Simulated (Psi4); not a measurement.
# C3H2O (SMILES O=c1cc1) at B3LYP/def2-SVP (Cholesky decomposition, cholesky tolerance 0.001, sweep point 6), part 2 of 2

Psi4 1.11. Earlier steps stand in the parts before.

### 3 The doublet cation at the same level

Contents of c3h2o.inp:

```
memory 1600 MB

molecule system {
  1 2
  O     -0.019410    -1.860760     0.851810
  C     -0.008060    -0.772930     0.353820
  C      0.589100     0.229390    -0.462270
  C     -0.581400     0.509900     0.123850
  H      1.361720     0.623210    -1.110520
  H     -1.341940     1.271190     0.243330
  units angstrom
  symmetry c1
}

set reference uks
set puream true
set scf_type cd
set dft_radial_points 99
set dft_spherical_points 590
set cholesky_tolerance 0.001
set maxiter 100

energy('b3lyp/def2-SVP')
```

Started as:

```sh
$ psi4 -n 1 c3h2o.inp c3h2o.out
```

c3h2o.out:

```text
Psi4 1.11 release

   => Loading Basis Set <=

    Name: DEF2-SVP
    Role: ORBITAL
    Keyword: BASIS

         ---------------------------------------------------------
                                   SCF
                              UKS Reference
                        1 Threads,   1525 MiB Core
         ---------------------------------------------------------

  ==> Geometry <==

    Molecular point group: c1
    Full point group: C1

    Geometry (in Angstrom), charge = 1, multiplicity = 2:

       Center              X                  Y                   Z               Mass
    ------------   -----------------  -----------------  -----------------  -----------------
         O           -0.013950947399    -1.337581733826     0.612311440633    15.994914619570
         C           -0.002600947399    -0.249751733826     0.114321440633    12.000000000000
         C            0.594559052601     0.752568266174    -0.701768559367    12.000000000000
         C           -0.575940947399     1.033078266174    -0.115648559367    12.000000000000
         H            1.367179052601     1.146388266174    -1.350018559367     1.007825032230
         H           -1.336480947399     1.794368266174     0.003831440633     1.007825032230

  Running in c1 symmetry.

  Rotational constants: A =      1.08253  B =      0.26366  C =      0.21202 [cm^-1]
  Rotational constants: A =  32453.39775  B =   7904.42959  C =   6356.27868 [MHz]
  Nuclear repulsion =   96.039462952023001

  Charge       = 1
  Multiplicity = 2
  Electrons    = 27
  Nalpha       = 14
  Nbeta        = 13

  ==> Algorithm <==

  SCF Algorithm Type is CD.
  DIIS enabled.
  MOM disabled.
  Fractional occupation disabled.
  Guess Type is SAD.
  Energy threshold   = 1.00e-06
  Density threshold  = 1.00e-06
  Integral threshold = 1.00e-12

  ==> Primary Basis <==

  Basis Set: DEF2-SVP
    Blend: DEF2-SVP
    Number of shells: 30
    Number of basis functions: 66
    Number of Cartesian functions: 70
    Spherical Harmonics?: true
    Max angular momentum: 2

  ==> DFT Potential <==

   => LibXC <=

    Version 7.1.2

   => Composite Functional: B3LYP <=

    B3LYP Hyb-GGA Exchange-Correlation Functional

    Deriv               =              1
    GGA                 =           TRUE
    Meta                =          FALSE

    Exchange Hybrid     =           TRUE
    MP2 Hybrid          =          FALSE

   => Exchange Functionals <=

    0.0800   Slater exchange
    0.7200         Becke 88

   => Exact (HF) Exchange <=

    0.2000               HF

   => Correlation Functionals <=

    0.1900   Vosko, Wilk & Nusair (VWN5_RPA)
    0.8100   Lee, Yang & Parr

   => LibXC Density Thresholds  <==

    XC_HYB_GGA_XC_B3LYP:  1.00E-15

   => Molecular Quadrature <=

    Radial Scheme          =       TREUTLER
    Pruning Scheme         =           NONE
    Nuclear Scheme         =       TREUTLER

    Blocking Scheme        =         OCTREE
    BS radius alpha        =              1
    Pruning alpha          =              1
    Radial Points          =             99
    Spherical Points       =            590
    Total Points           =         332286
    Total Blocks           =           2422
    Max Points             =            256
    Max Functions          =             66
    Weights Tolerance      =       1.00E-15

  ==> Integral Setup <==

  ==> CDJK: Cholesky-decomposed J/K Matrices <==

    J tasked:                     Yes
    K tasked:                     Yes
    wK tasked:                     No
    Integrals threads:              1
    Memory [MiB]:                 583
    Algorithm:                   Core
    Integral Cache:              NONE
    Schwarz Cutoff:             1E-12
    Cholesky tolerance:      1.00E-03
    No. Cholesky vectors:         228

  Cached 100.0% of DFT collocation blocks in 0.548 [GiB].

  Minimum eigenvalue in the overlap matrix is 1.6892046901E-03.
  Reciprocal condition number of the overlap matrix is 3.2576525587E-04.
    Using symmetric orthogonalization.

  ==> Pre-Iterations <==

  SCF Guess: Superposition of Atomic Densities via on-the-fly atomic UHF (no occupation information).

   -------------------------
    Irrep   Nso     Nmo
   -------------------------
     A         66      66
   -------------------------
    Total      66      66
   -------------------------

  ==> Iterations <==

                        Total Energy        Delta E     RMS |[F,P]|

   @UKS iter SAD:  -190.23137259583939   -1.90231e+02   0.00000e+00
   @UKS iter   1:  -190.08750625219690    1.43866e-01   5.46888e-03 ADIIS/DIIS
   @UKS iter   2:  -190.10597385288952   -1.84676e-02   4.84163e-03 ADIIS/DIIS
   @UKS iter   3:  -190.15466369043344   -4.86898e-02   7.99955e-04 ADIIS/DIIS
   @UKS iter   4:  -190.15605069346347   -1.38700e-03   2.57018e-04 ADIIS/DIIS
   @UKS iter   5:  -190.15625200414587   -2.01311e-04   1.14982e-04 ADIIS/DIIS
   @UKS iter   6:  -190.15627090765190   -1.89035e-05   8.57944e-05 DIIS
   @UKS iter   7:  -190.15629076104193   -1.98534e-05   1.19677e-05 DIIS
   @UKS iter   8:  -190.15629141194728   -6.50905e-07   2.69929e-06 DIIS
   @UKS iter   9:  -190.15629144715345   -3.52062e-08   1.07605e-06 DIIS
   @UKS iter  10:  -190.15629144922136   -2.06791e-09   9.54887e-07 DIIS
  Energy and wave function converged.

  ==> Post-Iterations <==

   Electrons on quadrature grid:
      Nalpha   =   14.0000000254 ; deviation = 2.536e-08
      Nbeta    =   13.0000000227 ; deviation = 2.265e-08
      Ntotal   =   27.0000000480 ; deviation = 4.801e-08

   @Spin Contamination Metric:   6.607374062E-03
   @S^2 Expected:                7.500000000E-01
   @S^2 Observed:                7.566073741E-01
   @S   Expected:                5.000000000E-01
   @S   Observed:                5.000000000E-01

    Orbital Energies [Eh]
    ---------------------

    Alpha Occupied:

       1A    -19.511933     2A    -10.604695     3A    -10.546662
       4A    -10.545896     5A     -1.396595     6A     -1.227868
       7A     -0.878544     8A     -0.855923     9A     -0.799661
      10A     -0.766547    11A     -0.748512    12A     -0.688986
      13A     -0.617811    14A     -0.599953

    Alpha Virtual:

      15A     -0.308471    16A     -0.261626    17A     -0.146256
      18A     -0.115591    19A     -0.115132    20A     -0.083328
      21A     -0.029052    22A      0.068102    23A      0.103434
      24A      0.168596    25A      0.187759    26A      0.268217
      27A      0.278029    28A      0.288133    29A      0.361209
      30A      0.382100    31A      0.384432    32A      0.426558
      33A      0.457953    34A      0.483347    35A      0.554581
      36A      0.741703    37A      0.758242    38A      0.790596
      39A      0.858267    40A      0.899704    41A      1.021493
      42A      1.120479    43A      1.150421    44A      1.190276
      45A      1.247402    46A      1.319072    47A      1.411485
      48A      1.468292    49A      1.627195    50A      1.655685
      51A      1.705706    52A      1.791083    53A      1.872307
      54A      1.937519    55A      1.946419    56A      2.063809
      57A      2.244818    58A      2.246904    59A      2.337313
      60A      2.360064    61A      2.503054    62A      2.786304
      63A      2.934216    64A      3.026405    65A      3.242977
      66A      3.395884

    Beta Occupied:

       1A    -19.492097     2A    -10.605826     3A    -10.543535
       4A    -10.542743     5A     -1.359998     6A     -1.212883
       7A     -0.862704     8A     -0.845202     9A     -0.777837
      10A     -0.739576    11A     -0.707029    12A     -0.678534
      13A     -0.605329

    Beta Virtual:

      14A     -0.456689    15A     -0.304180    16A     -0.258216
      17A     -0.140513    18A     -0.108271    19A     -0.108116
      20A     -0.068935    21A     -0.026332    22A      0.080859
      23A      0.106812    24A      0.179286    25A      0.188821
      26A      0.275640    27A      0.277421    28A      0.290257
      29A      0.368283    30A      0.385697    31A      0.391019
      32A      0.430584    33A      0.468559    34A      0.488278
      35A      0.562946    36A      0.753691    37A      0.765997
      38A      0.807293    39A      0.900421    40A      0.902442
      41A      1.029700    42A      1.130253    43A      1.156242
      44A      1.201878    45A      1.257589    46A      1.332004
      47A      1.414476    48A      1.473749    49A      1.638421
      50A      1.659459    51A      1.710508    52A      1.799872
      53A      1.883188    54A      1.943112    55A      1.960626
      56A      2.078924    57A      2.253096    58A      2.265345
      59A      2.394731    60A      2.402450    61A      2.523374
      62A      2.796443    63A      2.941934    64A      3.043848
      65A      3.268131    66A      3.412905

    Final Occupation by Irrep:
              A
    DOCC [    13 ]
    SOCC [     1 ]
    NA   [    14 ]
    NB   [    13 ]

  @UKS Final Energy:  -190.15629144922136

   => Energetics <=

    Nuclear Repulsion Energy =             96.0394629520230012
    One-Electron Energy =                -438.9995580426338506
    Two-Electron Energy =                 173.1491584257184400
    DFT Exchange-Correlation Energy =     -20.3453547843289861
    Empirical Dispersion Energy =           0.0000000000000000
    VV10 Nonlocal Energy =                  0.0000000000000000
    Total Energy =                       -190.1562914492213565

  UHF NO Occupations:
  HONO-2 :   12  A 1.9992835
  HONO-1 :   13  A 1.9979675
  HONO-0 :   14  A 1.0000000
  LUNO+0 :   15  A 0.0020325
  LUNO+1 :   16  A 0.0007165
  LUNO+2 :   17  A 0.0002873
  LUNO+3 :   18  A 0.0001508

Computation Completed

Properties will be evaluated at   0.000000,   0.000000,   0.000000 [a0]

Properties computed using the SCF density matrix

 Multipole Moments:

 ------------------------------------------------------------------------------------
     Multipole            Electronic (a.u.)      Nuclear  (a.u.)        Total (a.u.)
 ------------------------------------------------------------------------------------

 L = 1.  Multiply by 2.5417464519 to convert [e a0] to [Debye]
 Dipole X            :         -0.0142836            0.0287115            0.0144279
 Dipole Y            :         -1.3704601            2.7504424            1.3799824
 Dipole Z            :          0.6267210           -1.2590672           -0.6323462
 Magnitude           :                                                    1.5180320

 ------------------------------------------------------------------------------------

	total time  =         15 seconds =       0.25 minutes

    Psi4 run time: 0:00:15.30
```

Run time: 18 s. Hardware: 1 thread of Intel Xeon at 2.70GHz, shared host; peak memory 0.79 GiB.

### 4 Outcome

What follows sums up all 2 parts.

Level: B3LYP/def2-SVP (Cholesky decomposition, cholesky tolerance 0.001, sweep point 6).

| quantity | value |
| --- | --- |
| singlet C3H2O: total energy | -190.50616 Eh |
| singlet C3H2O: dipole moment | 3.90 D |
| singlet C3H2O: HOMO energy | -6.61 eV |
| singlet C3H2O: LUMO energy | -1.25 eV |
| singlet C3H2O: HOMO–LUMO gap | 5.37 eV |
| doublet cation: total energy | -190.15629 Eh |
| doublet cation: HOMO energy (highest over α and β) | -16.33 eV |
| doublet cation: LUMO energy (lowest over α and β) | -12.43 eV |
| doublet cation: ⟨S²⟩ | 0.757 |
| vertical ionisation energy (to the doublet cation) | 9.520 eV |

Removing an electron at fixed nuclei costs 9.52 eV (919 kJ/mol). The negative HOMO energy of the first species, 6.61 eV, lies 2.91 eV below that difference.
